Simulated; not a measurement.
Trial structure: Hydrogen cyanide (intended: bonds C1–N2, C1–H3), all coordinates scaled by 0.88.

```xyz
3

C     -0.0232    -0.0004     0.0000
N      0.9777     0.0147     0.0000
H     -0.9545    -0.0143     0.0000
```
Charge 0, spin multiplicity 3 (an excited triplet; the ground state of HCN is a singlet).

Level of theory: frozen-core CCSD(T)/def2-TZVP, unrestricted.

Convergence was not reached. Cause: geometry relaxation stalled after 55 steps at max|allowed force component| = 4.23e0 eV/Å: a line search along the steepest descent rejected every trial down to a displacement of 1.2e-5 Å, where the energy changed by +7.19e-3 eV against the -1.09e-4 eV the forces predict. By then the molecule had left the compressed linear start and bent. There the energy disagreed with the forces, which were flagged as doubtful because they depend on a large response of the orbitals.

It made 55 energy evaluations.
